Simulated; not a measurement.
# AlH6NS: reaction (exchange4)

Method: RKS PBE-D4/6-31G*.

### Step 1. Starting point

Bond lengths: Al1–N2 2.238 Å, Al1–H3 1.537 Å, Al1–H4 1.541 Å, Al1–S6 2.638 Å, N2–H7 1.013 Å, N2–H8 1.013 Å, S6–H9 1.331 Å. Angles: Al1–N2–H7 123.0°, Al1–N2–H8 125.1°, H7–N2–H8 109.0°, N2–Al1–H3 116.6°, N2–Al1–H4 111.9°, N2–Al1–S6 76.6°, H3–Al1–H4 120.5°, H3–Al1–S6 111.0°, H4–Al1–S6 111.8°, Al1–S6–H9 91.3°.

Structure file:

```xyz
9

Al   -0.8074   -0.8575   -0.3700
N    -0.3621    1.1758    0.4533
H    -1.6058   -0.9099   -1.6823
H    -1.0683   -1.8865    0.7467
H     0.7978    0.7089   -0.0252
S     1.7710   -0.5586   -0.8429
H    -0.5653    2.0313   -0.0499
H    -0.2397    1.3920    1.4355
H     2.0796   -1.0955    0.3349
```

### Step 2. Pulling towards end A

Springs on the bonds that form and break draw the guess towards this end; the thresholds are loose.

input.yaml reads:

```yaml
crystal:
  periodic: [false, false, false]
  atoms:
    - { symbol: Al, position_ang: [-0.8074, -0.8575, -0.37] }
    - { symbol: "N", position_ang: [-0.3621, 1.1758, 0.4533] }
    - { symbol: H, position_ang: [-1.6058, -0.9099, -1.6823] }
    - { symbol: H, position_ang: [-1.0683, -1.8865, 0.7467] }
    - { symbol: H, position_ang: [0.7978, 0.7089, -0.0252] }
    - { symbol: S, position_ang: [1.771, -0.5586, -0.8429] }
    - { symbol: H, position_ang: [-0.5653, 2.0313, -0.0499] }
    - { symbol: H, position_ang: [-0.2397, 1.392, 1.4355] }
    - { symbol: H, position_ang: [2.0796, -1.0955, 0.3349] }
basis:
  gaussian: { orbitals: "6-31G*" }
hamiltonian:
  xc: pbe
  dispersion: d4
relax:
  f_tol: 0.15
  max_steps: 25
  restrain:
    - { distance: [0, 5], at: 3.56, k: 30.0 }
    - { distance: [4, 1], at: 2.32, k: 30.0 }
    - { distance: [0, 1], at: 1.92, k: 30.0 }
    - { distance: [4, 5], at: 1.36, k: 30.0 }
```

On the command line:

```sh
$ dft run input.yaml --threads 1 --pin off --max-ram 2048MiB --backend cpu --events-out ev --progress --plain --runs-dir out
```

**Question.** How long does this run take on 1 thread of an x86-64 CPU, shared host, and how much memory does it need?

About 11 s, with a peak of 0.15 GiB.
